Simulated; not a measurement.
Species: CH4FSi, charge 0, multiplicity 2. It need not be the lowest isomer of its formula. 
Coordinates optimised at B3LYP-D3(BJ)/def2-TZVP:
```xyz
7

Si     0.3470     0.3981     0.1816
C     -1.5124     0.1856     0.1910
F      0.9978    -0.8257    -0.6500
H      0.9121     0.3228     1.5600
H     -1.7727    -0.7925     0.6061
H     -1.9732     0.9581     0.8101
H     -1.9294     0.2559    -0.8142
```
Charge 0, spin multiplicity 2.


Quantity: enthalpy of formation at 298 K (from the atomisation energy, B3LYP-D3(BJ)/def2-TZVP harmonic zero-point and thermal terms from the program, and the atoms' enthalpies of formation in the G2/97 table, which holds older values for B and Si; no spin-orbit terms, and no core term in the frozen-core levels), in kcal/mol. Cores are frozen in the correlated levels unless marked. Open shells are spin-unrestricted. Spin-orbit coupling is left out. No relativistic terms. The coupled-cluster limit lacks core correlation, which all-electron functionals hold. Basis-set limits of correlation are two-point, X^-3; Hartree-Fock from the larger set.

| level | program | enthalpy of formation at 298 K (kcal/mol) |
|---|---|---|
| HF/aug-cc-pV(D+d)Z | unnamed code | 88.4 |

### Question
What does CCSD(T)/CBS(cc-pV(T+d)Z,cc-pV(Q+d)Z) give?

### Answer
-61.3 kcal/mol
